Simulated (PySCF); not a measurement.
PySCF input:

```python
from pyscf import gto, scf, dft

mol = gto.M(
    atom='''
    C    -0.00000000   -0.00000000   -0.47198407
    C     0.00000000    0.00000000    0.72801579
    H    -0.00000000   -0.00000000   -1.53619029
    ''',
    basis='def2-tzvpd',
    charge=0,
    spin=1,
    symmetry='C2v',
    verbose=4,
)

mf = dft.UKS(mol, xc='mn15').density_fit(auxbasis='def2-universal-jkfit')
mf.grids.level = 4
mf.conv_tol = 1e-9
mf.max_cycle = 100
mf.max_memory = 1500
mf.kernel()
if not mf.converged:
    mf = mf.newton()
    mf.kernel(mf.make_rdm1())
mf.analyze()
```

Question: What final total energy does it print?

Answer: -76.54005 Eh (MN15/def2-TZVPD).
